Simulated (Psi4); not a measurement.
# C3H6O (propionaldehyde): HF/cc-pVQZ-DK (sfX2C, density fitting, sweep point 3)

What is the vertical singlet–triplet gap of C3H6O (propionaldehyde) at HF/cc-pVQZ-DK (sfX2C, density fitting, sweep point 3)? Input form: a Python script.

The results are computed with Psi4 1.11.

## (1) The structure to begin with

The species is C3H6O (10 atoms), meant as a singlet with charge 0. As SMILES, `CCC=O`. Geometry: relaxed at PBE0-D4/def2-TZVP. This is one conformer, not always the lowest.

Bond lengths: C1–C2 1.524 Å, C2–C3 1.499 Å, C3–O4 1.200 Å, C1–H5 1.091 Å, C1–H6 1.093 Å, C1–H7 1.092 Å, C2–H8 1.091 Å, C2–H9 1.098 Å, C3–H10 1.115 Å. Some angles: C1–C2–C3 111.5°, C2–C3–O4 125.2°, C1–C2–H8 112.1°, C1–C2–H9 109.4°, C3–C2–H8 108.7°, C3–C2–H9 106.9°, C2–C1–H5 110.8°, C2–C1–H6 111.3°, C2–C1–H7 111.1°, C2–C3–H10 114.5°.

## (2) The energy at HF/cc-pVQZ-DK (sfX2C, density fitting, sweep point 3)

run.py reads:

```python
import psi4

psi4.set_memory(1600000000)
psi4.set_num_threads(1)
psi4.set_output_file('c3h6o.out', False)

m = psi4.geometry("""
0 1
C     -0.707700     0.551310     0.734520
C      0.009990    -0.611320     0.059310
C      0.904630    -0.138160    -1.046290
O      0.876860    -0.536860    -2.177460
H     -1.291210     0.203260     1.587990
H      0.002580     1.297550     1.100060
H     -1.389300     1.048470     0.041120
H     -0.687970    -1.346680    -0.344940
H      0.650120    -1.119310     0.792320
H      1.632020     0.651720    -0.746620
symmetry c1
""")

psi4.set_options(dict(reference='rhf', puream=True, scf_type='df', relativistic='x2c'))

energy_value = psi4.energy("scf/cc-pVQZ-DK")
print(f'total energy {energy_value:.8f} hartree = {energy_value * 27.211386:.5f} eV')
for k, v in sorted(psi4.core.scalar_variables().items()):
    print(f'{k:45s} {v:18.10f}')
```

Launch:

```sh
$ python run.py
```

c3h6o.out:

```text
Psi4 1.11 release

Relativistic analytic gradients are not implemented yet, re-routing to finite differences.

   => Loading Basis Set <=

    Name: CC-PVQZ-DK
    Role: ORBITAL
    Keyword: BASIS

         ---------------------------------------------------------
                                   SCF
                              RHF Reference
                        1 Threads,   1525 MiB Core
         ---------------------------------------------------------

  ==> Geometry <==

    Molecular point group: c1
    Full point group: C1

    Geometry (in Angstrom), charge = 0, multiplicity = 1:

       Center              X                  Y                   Z               Mass
    ------------   -----------------  -----------------  -----------------  -----------------
         C           -0.973303119853     0.727464029831     1.344577285738    12.000000000000
         C           -0.255613119853    -0.435165970169     0.669367285738    12.000000000000
         C            0.639026880147     0.037994029831    -0.436232714262    12.000000000000
         O            0.611256880147    -0.360705970169    -1.567402714262    15.994914619570
         H           -1.556813119853     0.379414029831     2.198047285738     1.007825032230
         H           -0.263023119853     1.473704029831     1.710117285738     1.007825032230
         H           -1.654903119853     1.224624029831     0.651177285738     1.007825032230
         H           -0.953573119853    -1.170525970169     0.265117285738     1.007825032230
         H            0.384516880147    -0.943155970169     1.402377285738     1.007825032230
         H            1.366416880147     0.827874029831    -0.136562714262     1.007825032230

  Running in c1 symmetry.

  Rotational constants: A =      0.87409  B =      0.14551  C =      0.14006 [cm^-1]
  Rotational constants: A =  26204.66728  B =   4362.35109  C =   4198.84120 [MHz]
  Nuclear repulsion =  117.065189229415580

  Charge       = 0
  Multiplicity = 1
  Electrons    = 32
  Nalpha       = 16
  Nbeta        = 16

  ==> Algorithm <==

  SCF Algorithm Type is DF.
  DIIS enabled.
  MOM disabled.
  Fractional occupation disabled.
  Guess Type is SAD.
  Energy threshold   = 1.00e-06
  Density threshold  = 1.00e-06
  Integral threshold = 1.00e-12

  ==> Primary Basis <==

  Basis Set: CC-PVQZ-DK
    Blend: CC-PVQZ-DK
    Number of shells: 120
    Number of basis functions: 400
    Number of Cartesian functions: 490
    Spherical Harmonics?: true
    Max angular momentum: 4

   => Loading Basis Set <=

    Name: (CC-PVQZ-DK AUX)
    Role: JKFIT
    Keyword: DF_BASIS_SCF

   => Loading Basis Set <=

    Name: (CC-PVQZ-DK AUX)
    Role: DECON
    Keyword: BASIS_RELATIVISTIC

  ==> Integral Setup <==

  DFHelper Memory: AOs need 0.500 GiB; user supplied 1.118 GiB.
  SCF_SUBTYPE=INCORE selected. In-core MEM_DF algorithm will be used.
  Using in-core AOs.

  ==> MemDFJK: Density-Fitted J/K Matrices <==

    J tasked:                   Yes
    K tasked:                   Yes
    wK tasked:                   No
    Memory [MiB]:              1144
    Algorithm:                 Core
    Schwarz Cutoff:           1E-12
    Mask sparsity (%):       4.7700
    Fitting Condition:        1E-10

   => Auxiliary Basis Set <=

  Basis Set: (CC-PVQZ-DK AUX)
    Blend: DEF2-UNIVERSAL-JKFIT
    Number of shells: 136
    Number of basis functions: 410
    Number of Cartesian functions: 480
    Spherical Harmonics?: true
    Max angular momentum: 4

 OEINTS: Using relativistic (X2C) overlap, kinetic, and potential integrals.
         ------------------------------------------------------------
         Spin-Free X2C Integrals at the One-Electron Level (SFX2C-1e)
         ------------------------------------------------------------

  ==> X2C Options <==

    Computational Basis: CC-PVQZ-DK
    X2C Basis: (CC-PVQZ-DK AUX)
    The X2C Hamiltonian will be computed in the X2C Basis

    Comparing only 400 out of 464 elements of H_Dirac

    The 1-norm of |H_X2C - H_Dirac| is: 72.439215856670

    WARNING: The X2C and Dirac Hamiltonians have substatially different eigenvalues!
             This is probably caused by the recontraction of the basis set.

  Minimum eigenvalue in the overlap matrix is 1.1196162800E-04.
  Reciprocal condition number of the overlap matrix is 1.1518307021E-05.
    Using symmetric orthogonalization.

  ==> Pre-Iterations <==

  SCF Guess: Superposition of Atomic Densities via on-the-fly atomic UHF (no occupation information).

   -------------------------
    Irrep   Nso     Nmo
   -------------------------
     A        400     400
   -------------------------
    Total     400     400
   -------------------------

  ==> Iterations <==

                           Total Energy        Delta E     RMS |[F,P]|

   @DF-RHF iter SAD:  -191.32670251889735   -1.91327e+02   0.00000e+00
   @DF-RHF iter   1:  -191.98195422976750   -6.55252e-01   1.33207e-03 ADIIS/DIIS
   @DF-RHF iter   2:  -192.09179662792678   -1.09842e-01   8.12118e-04 ADIIS/DIIS
   @DF-RHF iter   3:  -192.12882555076058   -3.70289e-02   1.56656e-04 ADIIS/DIIS
   @DF-RHF iter   4:  -192.13134874034043   -2.52319e-03   6.79271e-05 DIIS
   @DF-RHF iter   5:  -192.13183323501977   -4.84495e-04   1.20637e-05 DIIS
   @DF-RHF iter   6:  -192.13186660848743   -3.33735e-05   4.77107e-06 DIIS
   @DF-RHF iter   7:  -192.13187117305043   -4.56456e-06   2.08672e-06 DIIS
   @DF-RHF iter   8:  -192.13187202318332   -8.50133e-07   6.28390e-07 DIIS
  Energy and wave function converged.

  ==> Post-Iterations <==

    Orbital Energies [Eh]
    ---------------------

    Doubly Occupied:

       1A    -20.569931     2A    -11.332815     3A    -11.246486
       4A    -11.240398     5A     -1.398835     6A     -1.071315
       7A     -0.905312     8A     -0.792591     9A     -0.673783
      10A     -0.642542    11A     -0.616638    12A     -0.567156
      13A     -0.543195    14A     -0.517017    15A     -0.495905
      16A     -0.418622

    Virtual:

      17A      0.104311    18A      0.132502    19A      0.140917
      20A      0.151741    21A      0.174128    22A      0.189212
      23A      0.196660    24A      0.248482    25A      0.252971
      26A      0.275017    27A      0.301106    28A      0.306938
      29A      0.345163    30A      0.365183    31A      0.391600
      32A      0.402661    33A      0.444870    34A      0.455093
      35A      0.476314    36A      0.480117    37A      0.495294
      38A      0.504885    39A      0.523658    40A      0.530019
      41A      0.551208    42A      0.578968    43A      0.597711
      44A      0.640534    45A      0.661644    46A      0.695898
      47A      0.712813    48A      0.717632    49A      0.744692
      50A      0.760161    51A      0.801004    52A      0.821446
      53A      0.851664    54A      0.861356    55A      0.874154
      56A      0.904792    57A      0.911931    58A      0.924466
      59A      0.946599    60A      0.955328    61A      0.973157
      62A      0.997304    63A      1.010227    64A      1.025960
      65A      1.057084    66A      1.072452    67A      1.086411
      68A      1.094381    69A      1.110895    70A      1.132702
      71A      1.149226    72A      1.154883    73A      1.165698
      74A      1.193363    75A      1.199226    76A      1.223413
      77A      1.241806    78A      1.282342    79A      1.297047
      80A      1.327199    81A      1.394350    82A      1.506456
      83A      1.513958    84A      1.570834    85A      1.592345
      86A      1.620533    87A      1.645523    88A      1.664864
      89A      1.704803    90A      1.729195    91A      1.734511
      92A      1.774618    93A      1.792926    94A      1.814176
      95A      1.861328    96A      1.914734    97A      1.925914
      98A      1.946596    99A      1.957788   100A      1.993155
     101A      2.019784   102A      2.032746   103A      2.046248
     104A      2.059227   105A      2.071736   106A      2.095260
     107A      2.118626   108A      2.125655   109A      2.146271
     110A      2.172221   111A      2.179317   112A      2.208087
     113A      2.220363   114A      2.231146   115A      2.245063
     116A      2.280635   117A      2.283793   118A      2.345439
     119A      2.347605   120A      2.357930   121A      2.389042
     122A      2.418214   123A      2.448903   124A      2.456881
     125A      2.474236   126A      2.494679   127A      2.528583
     128A      2.550805   129A      2.581659   130A      2.603521
     131A      2.618112   132A      2.651690   133A      2.687927
     134A      2.698916   135A      2.713117   136A      2.729528
     137A      2.747394   138A      2.772532   139A      2.782090
     140A      2.823418   141A      2.851808   142A      2.858037
     143A      2.872511   144A      2.888368   145A      2.939065
     146A      2.973016   147A      2.996730   148A      3.015620
     149A      3.074845   150A      3.103791   151A      3.112835
     152A      3.146167   153A      3.190263   154A      3.207063
     155A      3.212546   156A      3.224461   157A      3.246404
     158A      3.312498   159A      3.319462   160A      3.360730
     161A      3.383461   162A      3.397624   163A      3.410587
     164A      3.424494   165A      3.453238   166A      3.471429
     167A      3.490167   168A      3.540491   169A      3.561361
     170A      3.623385   171A      3.664242   172A      3.681645
     173A      3.699212   174A      3.705632   175A      3.727693
     176A      3.776666   177A      3.799949   178A      3.836598
     179A      3.853682   180A      3.882562   181A      3.930605
     182A      3.989597   183A      4.043663   184A      4.067458
     185A      4.088981   186A      4.103777   187A      4.147766
     188A      4.166486   189A      4.177313   190A      4.196021
     191A      4.224666   192A      4.270242   193A      4.294303
     194A      4.313431   195A      4.384095   196A      4.430225
     197A      4.534578   198A      4.538724   199A      4.678747
     200A      4.779085   201A      4.816525   202A      4.870775
     203A      5.106128   204A      5.247440   205A      5.296520
     206A      5.396412   207A      5.495114   208A      5.539104
     209A      5.575723   210A      5.610132   211A      5.677569
     212A      5.684270   213A      5.705170   214A      5.732240
     215A      5.747479   216A      5.780699   217A      5.806122
     218A      5.850132   219A      5.877749   220A      5.933678
     221A      5.981380   222A      5.996038   223A      6.021869
     224A      6.032825   225A      6.117644   226A      6.119713
     227A      6.160193   228A      6.171777   229A      6.196732
     230A      6.212619   231A      6.247273   232A      6.251597
     233A      6.275267   234A      6.300660   235A      6.316754
     236A      6.327338   237A      6.342461   238A      6.358971
     239A      6.388197   240A      6.406312   241A      6.432709
     242A      6.467822   243A      6.478999   244A      6.496474
     245A      6.522869   246A      6.534935   247A      6.541086
     248A      6.553458   249A      6.582954   250A      6.599978
     251A      6.603668   252A      6.629471   253A      6.666963
     254A      6.700837   255A      6.717351   256A      6.756697
     257A      6.766265   258A      6.767057   259A      6.797995
     260A      6.846158   261A      6.862890   262A      6.882972
     263A      6.894592   264A      6.945215   265A      6.989332
     266A      7.008621   267A      7.069221   268A      7.148561
     269A      7.174126   270A      7.204224   271A      7.256483
     272A      7.272099   273A      7.314939   274A      7.347487
     275A      7.391098   276A      7.432271   277A      7.448791
     278A      7.532601   279A      7.602986   280A      7.612906
     281A      7.641240   282A      7.662169   283A      7.706858
     284A      7.717573   285A      7.769705   286A      7.807034
     287A      7.818150   288A      7.823911   289A      7.865882
     290A      7.877463   291A      7.920316   292A      7.939283
     293A      7.955087   294A      7.992423   295A      8.021284
     296A      8.043064   297A      8.066354   298A      8.072510
     299A      8.112402   300A      8.161936   301A      8.170662
     302A      8.195625   303A      8.207291   304A      8.235111
     305A      8.259289   306A      8.278619   307A      8.303960
     308A      8.346986   309A      8.412632   310A      8.434363
     311A      8.458465   312A      8.461847   313A      8.494456
     314A      8.523008   315A      8.554703   316A      8.607259
     317A      8.661318   318A      8.679233   319A      8.710928
     320A      8.714944   321A      8.794936   322A      8.801502
     323A      8.823080   324A      8.845764   325A      8.873495
     326A      8.897095   327A      8.932621   328A      8.941885
     329A      8.974738   330A      9.035272   331A      9.060040
     332A      9.083963   333A      9.157743   334A      9.187026
     335A      9.195340   336A      9.243448   337A      9.278479
     338A      9.308325   339A      9.348786   340A      9.351679
     341A      9.395209   342A      9.402320   343A      9.418991
     344A      9.427386   345A      9.471872   346A      9.491296
     347A      9.506165   348A      9.561108   349A      9.578250
     350A      9.625611   351A      9.689535   352A      9.751582
     353A     10.121893   354A     10.146351   355A     10.179370
     356A     10.213419   357A     10.218797   358A     10.301616
     359A     10.348436   360A     10.415325   361A     10.459902
     362A     10.489448   363A     10.511886   364A     10.567729
     365A     10.612676   366A     10.638282   367A     10.663820
     368A     10.728269   369A     10.755911   370A     10.803745
     371A     10.830237   372A     10.879119   373A     10.998323
     374A     11.045849   375A     11.098009   376A     11.327893
     377A     11.454169   378A     11.623379   379A     11.638546
     380A     11.683483   381A     11.711423   382A     12.052560
     383A     12.056260   384A     12.086693   385A     12.386639
     386A     12.431076   387A     12.780187   388A     12.790088
     389A     12.834182   390A     12.888093   391A     12.894373
     392A     12.926732   393A     13.440092   394A     13.959076
     395A     14.341920   396A     14.575432   397A     25.255285
     398A     26.616554   399A     27.202479   400A     43.008182

    Final Occupation by Irrep:
              A
    DOCC [    16 ]
    NA   [    16 ]
    NB   [    16 ]

  @DF-RHF Final Energy:  -192.13187202318332

   => Energetics <=

    Nuclear Repulsion Energy =            117.0651892294155800
    One-Electron Energy =                -492.3288844541468734
    Two-Electron Energy =                 183.1318232015479737
    Total Energy =                       -192.1318720231833197

Computation Completed

Properties will be evaluated at   0.000000,   0.000000,   0.000000 [a0]

Properties computed using the SCF density matrix

 Multipole Moments:

 ------------------------------------------------------------------------------------
     Multipole            Electronic (a.u.)      Nuclear  (a.u.)        Total (a.u.)
 ------------------------------------------------------------------------------------

 L = 1.  Multiply by 2.5417464519 to convert [e a0] to [Debye]
 Dipole X            :          2.3418200           -2.5070238           -0.1652038
 Dipole Y            :         -1.3651872            1.6781504            0.3129633
 Dipole Z            :         -4.4560137            5.7019144            1.2459006
 Magnitude           :                                                    1.2951860

 ------------------------------------------------------------------------------------

	total time  =          9 seconds =       0.15 minutes
```

On the terminal:

```text
total energy -192.13187202 hartree = -5228.17453 eV
CURRENT ENERGY                                   -192.1318720232
CURRENT REFERENCE ENERGY                         -192.1318720232
DD SOLVATION ENERGY                                 0.0000000000
HF KINETIC ENERGY                                 192.1496071322
HF POTENTIAL ENERGY                              -384.2814791553
HF TOTAL ENERGY                                  -192.1318720232
HF VIRIAL RATIO                                     1.9999077016
NUCLEAR REPULSION ENERGY                          117.0651892294
ONE-ELECTRON ENERGY                              -492.3288844541
PCM POLARIZATION ENERGY                             0.0000000000
PE ENERGY                                           0.0000000000
SCF ITERATION ENERGY                             -192.1318720232
SCF ITERATIONS                                      8.0000000000
SCF TOTAL ENERGY                                 -192.1318720232
TWO-ELECTRON ENERGY                               183.1318232015
```

It took 11 s on 1 thread of Intel Xeon at 2.70GHz, shared host; peak memory 0.89 GiB.

(Continued in part 2 of 2.)
